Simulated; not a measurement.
## Rock-salt SrS

Calculation: RPBE (plane waves, PAW).

Numerical settings: plane-wave cutoff 520 eV, 10×10×10 k mesh, Fermi–Dirac smearing 0.01 eV, scalar-relativistic PAW data made under PBE.

Cell (relaxed at this level):

```
CELL_PARAMETERS angstrom
      0.00000     3.06800     3.06800
      3.06800     0.00000     3.06800
      3.06800     3.06800     0.00000
ATOMIC_POSITIONS crystal
  Sr 0.00000 0.00000 0.00000
  S  0.50000 0.50000 0.50000
```

```yaml
bulk_modulus: 43.6 GPa
band_gap: 2.73 eV
smallest_direct_gap_on_the_k_points_sampled: 3.18 eV
direct gap at Γ: 3.59 eV
pressure derivative B′ of the bulk modulus: 4.3
```

Spin–orbit coupling is not included.

Computed values are for the static lattice.

The result took about 19 core-seconds (a rough figure).

The program is a quantum-chemistry and plane-wave code.
